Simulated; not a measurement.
System: antifluorite Na₂Se. Method: r²SCAN (PAW).

Numerical settings: plane-wave cutoff 560 eV, 8×8×8 k mesh, Fermi–Dirac smearing 0.01 eV, scalar-relativistic PAW data made under PBE.

The direct gap at Γ against volume; x = 100 ln(V/26.003 Å³). One gap is withheld.

| V (Å³/atom) | x | gap (eV) |
|---|---|---|
| 24.443 | -6.19 | 2.857 |
| 24.963 | -4.08 | 2.790 |
| 25.483 | -2.02 | 2.726 |
| 26.003 | 0.00 | 2.665 |
| 26.523 | 1.98 | 2.606 |
| 27.043 | 3.92 | 2.550 |
| 27.563 | 5.83 | ? |

Q: Fit a straight line to the rows shown, give the volume deformation potential and predict the withheld gap.

A: Means of the 6 rows: x̄ = -1.065, ȳ = 2.6990 eV. Σ(x − x̄)(y − ȳ) = -2.1721 and Σ(x − x̄)² = 71.524, so the slope is -0.0304 eV per unit of x, and dE_g/d ln V = -3.0 eV. At x = 5.83: 2.6990 + (-0.0304) × (5.83 − (-1.065)) = 2.489 eV. The run gives 2.496 eV, 0.007 eV above the line, as the curve bends the same way over all rows.

Spin–orbit coupling is not included.
